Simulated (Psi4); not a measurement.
# MgF2 (SMILES [F][Mg][F]): levels of theory compared

Aim: a comparison of 5 runs (HF/STO-3G, B3LYP/6-31G*, UTPSSh-D3(BJ)+ATM/cc-pVTZ, UTPSSh/cc-pVTZ) of MgF2. 

The calculation is run with Psi4 1.11.

2 further runs of the same task are left out: 2 that didn't finish.

## Step 1: Starting point

MgF2 has 3 atoms, charge 0, and is taken as a singlet. As SMILES, `[F][Mg][F]`. Geometry: relaxed at PBE0-D4/def2-TZVP.

Bond lengths: F1–Mg2 1.746 Å, Mg2–F3 1.746 Å. Angles: F1–Mg2–F3 180.0°.

## Step 2: Energy and forces at HF/STO-3G (run 1)

Contents of f2mg.xyz:

```xyz
3
F2Mg
F     -1.414800     0.734800    -0.700800
Mg    -0.003600    -0.021600    -0.004400
F      1.407500    -0.778000     0.691900
```

Contents of f2mg_ase.py:

```python
import numpy as np
from ase.calculators.psi4 import Psi4
from ase.io import read

mol = read('f2mg.xyz')
calc = Psi4(atoms=mol, method='scf', basis='STO-3G', memory='1600MB', num_threads=1, charge=0, multiplicity=1, label='f2mg')
calc.psi4.set_options({'puream': True, 'e_convergence': 1e-09, 'd_convergence': 1e-08, 'scf_type': 'pk'})
mol.calc = calc

forces = mol.get_forces()
print(f'energy: {mol.get_potential_energy():.6f} eV')
print('forces / eV A^-1')
print(np.round(forces, 5))
```

Run with:

```sh
$ python f2mg_ase.py
```

f2mg.dat:

```text
[...]
  Running in c1 symmetry.
[...]
  Nuclear repulsion =   77.741575511207913
[...]
  Multiplicity = 1
[...]
  Nalpha       = 15
  Nbeta        = 15
[...]
    Number of basis functions: 19
[...]
   @RHF iter   1:  -393.08432807605845   -1.75641e+00   1.89185e-02 DIIS/ADIIS
[...]
   @RHF iter   9:  -393.23645238983585    0.00000e+00   1.46385e-10 DIIS
[...]
    Orbital Energies [Eh]
    ---------------------
    Doubly Occupied:
       1A    -48.536943     2A    -25.643430     3A    -25.643067
       4A     -3.657939     5A     -2.098400     6A     -2.095442
       7A     -2.095442     8A     -1.274798     9A     -1.268581
      10A     -0.335787    11A     -0.317640    12A     -0.317640
      13A     -0.298093    14A     -0.298093    15A     -0.294527
[...]
  @RHF Final Energy:  -393.23645238983585
   => Energetics <=
    Nuclear Repulsion Energy =             77.7415755112079125
    One-Electron Energy =                -713.6044166668349362
    Two-Electron Energy =                 242.6263887657911766
    Total Energy =                       -393.2364523898359039
[...]
 Multipole Moments:
 ------------------------------------------------------------------------------------
     Multipole            Electronic (a.u.)      Nuclear  (a.u.)        Total (a.u.)
 ------------------------------------------------------------------------------------
 L = 1.  Multiply by 2.5417464519 to convert [e a0] to [Debye]
 Dipole X            :          0.0000725            0.0000369            0.0001094
 Dipole Y            :          0.0000012            0.0000000            0.0000012
 Dipole Z            :          0.0000736            0.0000369            0.0001106
 Magnitude           :                                                    0.0001556
[...]
  -Total Gradient:
     Atom            X                  Y                   Z
    ------   -----------------  -----------------  -----------------
       1       -0.042656199224     0.022863173481    -0.021050439832
       2        0.000050431917    -0.000024507853     0.000027271931
       3        0.042605767307    -0.022838665628     0.021023167901
[...]
```

On the terminal:

```text
energy: -10700.508905 eV
forces / eV A^-1
[[ 2.19347e+00 -1.17567e+00  1.08246e+00]
 [-2.59000e-03  1.26000e-03 -1.40000e-03]
 [-2.19088e+00  1.17441e+00 -1.08105e+00]]
```

Run time: 1.7 s. Hardware: 1 thread of Intel Xeon Platinum 8488C (Sapphire Rapids), shared host; peak memory 0.23 GiB.

## Step 3: Energy and gradient at B3LYP/6-31G(d) (spherical functions) (run 2)

Contents of f2mg.dat:

```
memory 1.6 GB

molecule molecule1 {
  F     -1.414800     0.734800    -0.700800
  Mg    -0.003600    -0.021600    -0.004400
  F      1.407500    -0.778000     0.691900
  symmetry c1
}

set {
  basis 6-31G*
  puream true
  e_convergence 1e-09
  d_convergence 1e-08
  scf_type pk
  dft_radial_points 99
  dft_spherical_points 590
}

energy_value, wavefunction = gradient("b3lyp", return_wfn=True)
oeprop(wavefunction, "WIBERG_LOWDIN_INDICES", "MULLIKEN_CHARGES", "MAYER_INDICES", title="B3LYP")
print_variables()
```

Run with:

```sh
$ psi4 -i f2mg.dat -o f2mg.out -n 1
```

f2mg.out:

```text
[...]
  Running in c1 symmetry.
[...]
  Nuclear repulsion =   77.741575511207913
[...]
  Multiplicity = 1
[...]
  Nalpha       = 15
  Nbeta        = 15
[...]
    Number of basis functions: 46
[...]
   @RKS iter   1:  -399.67536859808115   -6.40569e-01   1.68370e-02 DIIS/ADIIS
[...]
   @RKS iter   9:  -399.88660078526607   -4.66684e-11   3.41753e-09 DIIS
[...]
    Orbital Energies [Eh]
    ---------------------
    Doubly Occupied:
       1A    -46.830731     2A    -24.609116     3A    -24.609029
       4A     -3.128547     5A     -1.875329     6A     -1.875329
       7A     -1.868646     8A     -1.075387     9A     -1.069726
      10A     -0.381501    11A     -0.361671    12A     -0.347588
      13A     -0.347588    14A     -0.343774    15A     -0.343774
[...]
  @RKS Final Energy:  -399.88660078526607
   => Energetics <=
    Nuclear Repulsion Energy =             77.7415755112079125
    One-Electron Energy =                -715.3805876731264561
    Two-Electron Energy =                 268.1292426063316157
    DFT Exchange-Correlation Energy =     -30.3768312296791301
    Empirical Dispersion Energy =           0.0000000000000000
    VV10 Nonlocal Energy =                  0.0000000000000000
    Total Energy =                       -399.8866007852660687
[...]
 Multipole Moments:
 ------------------------------------------------------------------------------------
     Multipole            Electronic (a.u.)      Nuclear  (a.u.)        Total (a.u.)
 ------------------------------------------------------------------------------------
 L = 1.  Multiply by 2.5417464519 to convert [e a0] to [Debye]
 Dipole X            :          0.0000409            0.0000175            0.0000583
 Dipole Y            :          0.0000489            0.0000209            0.0000698
 Dipole Z            :          0.0000928            0.0000446            0.0001374
 Magnitude           :                                                    0.0001648
[...]
  -Total Gradient:
     Atom            X                  Y                   Z
    ------   -----------------  -----------------  -----------------
       1       -0.000000267775    -0.000000320527    -0.004851777803
       2        0.000000674682     0.000000807594     0.000050876740
       3       -0.000000397702    -0.000000476049     0.004800973656
[...]
  Mulliken Charges: (a.u.)
   Center  Symbol    Alpha    Beta     Spin     Total
       1     F     4.75367  4.75367  0.00000 -0.50734
       2    MG     5.49265  5.49265  0.00000  1.01471
       3     F     4.75369  4.75369  0.00000 -0.50737
   Total alpha = 15.00000, Total beta = 15.00000, Total charge =  0.00000
  Mayer Bond Indices:
[...]
```

Run time: 4.8 s. Hardware: 1 thread of Intel Xeon Platinum 8488C (Sapphire Rapids), shared host; peak memory 0.4 GiB.

Runs 3 to 4 aren't shown in full; the table further down has their settings and results.

## Step 4: The charge distribution at UTPSSh/cc-pVTZ (sfX2C) (run 5)

Contents of input.dat:

```
memory 1.6 GB

molecule molecule1 {
  0 1
  F     -1.414800     0.734800    -0.700800
  Mg    -0.003600    -0.021600    -0.004400
  F      1.407500    -0.778000     0.691900
}

set {
  reference uks
  scf_type pk
  relativistic x2c
}

result, w = energy("tpssh/cc-pVTZ", return_wfn=True)
oeprop(w, "WIBERG_LOWDIN_INDICES", "MBIS_CHARGES", "DIPOLE", "LOWDIN_CHARGES", title="TPSSH")
print_variables()
```

Run with:

```sh
$ psi4 input.dat output.dat -n 1
```

output.dat:

```text
[...]
  Running in c1 symmetry.
[...]
  Nuclear repulsion =   77.741575511207913
[...]
  Multiplicity = 1
[...]
  Nalpha       = 15
  Nbeta        = 15
[...]
    Number of basis functions: 94
[...]
    WARNING: The X2C and Dirac Hamiltonians have substatially different eigenvalues!
             This is probably caused by the recontraction of the basis set.
[...]
   @UKS iter   1:  -400.16785741613444   -5.89096e-01   9.50057e-03 ADIIS/DIIS
[...]
   @UKS iter   8:  -400.42129781876247   -4.32013e-08   4.84961e-07 DIIS
[...]
   @S^2 Observed:               -8.881784197E-15
[...]
    Orbital Energies [Eh]
    ---------------------
    Alpha Occupied:
       1A    -46.837789     2A    -24.532790     3A    -24.532777
       4A     -3.101631     5A     -1.830257     6A     -1.830257
       7A     -1.822097     8A     -1.063395     9A     -1.057716
      10A     -0.366202    11A     -0.345933    12A     -0.332663
      13A     -0.332663    14A     -0.329605    15A     -0.329605
    Alpha Virtual:
      16A     -0.068200    17A      0.001354    18A      0.001354
      19A      0.045838    20A      0.109238    21A      0.117709
      22A      0.117709    23A      0.210941    24A      0.210942
      25A      0.231303    26A      0.296410    27A      0.296410
[...]
  @UKS Final Energy:  -400.42129781876247
   => Energetics <=
    Nuclear Repulsion Energy =             77.7415755112079125
    One-Electron Energy =                -715.8415367010271666
    Two-Electron Energy =                 271.6708275835928816
    DFT Exchange-Correlation Energy =     -33.9921642125360890
    Empirical Dispersion Energy =           0.0000000000000000
    VV10 Nonlocal Energy =                  0.0000000000000000
    Total Energy =                       -400.4212978187624685
[...]
 Multipole Moments:
 ------------------------------------------------------------------------------------
     Multipole            Electronic (a.u.)      Nuclear  (a.u.)        Total (a.u.)
 ------------------------------------------------------------------------------------
 L = 1.  Multiply by 2.5417464519 to convert [e a0] to [Debye]
 Dipole X            :          0.0000434            0.0000175            0.0000609
 Dipole Y            :          0.0000520            0.0000209            0.0000729
 Dipole Z            :          0.0001176            0.0000446            0.0001622
 Magnitude           :                                                    0.0001879
[...]
```

Wall time 13 s (1 thread of Intel Xeon Platinum 8488C (Sapphire Rapids), shared host); peak memory 1.1 GiB.

Atomic charges (e):

| atom | Löwdin | MBIS |
| --- | --- | --- |
| F1 | -0.044 | -0.777 |
| Mg2 | +0.089 | +1.554 |
| F3 | -0.044 | -0.777 |

## Step 5: Overview of the runs

| run | level | integration grid | task | energy (Eh) | dipole moment (D) | HOMO energy (eV) | LUMO energy (eV) | wall time |
| --- | --- | --- | --- | --- | --- | --- | --- | --- |
| 1 | HF/STO-3G | – | gradient | -393.236452 | 0.00 | -8.01 | 11.10 | 1.7 s |
| 2 | B3LYP/6-31G* (spherical functions) | 99 radial × 590 angular | gradient | -399.886601 | 0.00 | -9.35 | -1.90 | 4.8 s |
| 3 | B3LYP/6-31G* (Cartesian functions) | 99 radial × 590 angular | energy | -399.890064 | 0.00 | -9.34 | -1.89 | 3.9 s |
| 4 | UTPSSh-D3(BJ)+ATM/cc-pVTZ (sfX2C) | 75 radial × 302 angular | properties | -400.422186 | 0.00 | -8.97 | -1.86 | 14 s |
| 5 | UTPSSh/cc-pVTZ (sfX2C) | 75 radial × 302 angular | properties | -400.421298 | 0.00 | -8.97 | -1.86 | 13 s |

## Step 6: Outcome

```
            quantity          value
 run 5: total energy  -400.42130 Eh
run 5: dipole moment         0.00 D
  run 5: HOMO energy       -8.97 eV
  run 5: LUMO energy       -1.86 eV
run 5: HOMO–LUMO gap        7.11 eV
```

In words: The HOMO–LUMO gap runs from 7.11 eV (UTPSSh-D3(BJ)+ATM/cc-pVTZ) to 19.12 eV (HF/STO-3G). The two ends differ in method and basis and Hamiltonian. Totals of different functionals can't be ranked against each other. Some runs of one species differ in core potentials or relativity; totals across that change don't compare. In run 1 the basis is minimal, so the values are rough. All runs together took 38 s, the longest 14 s.
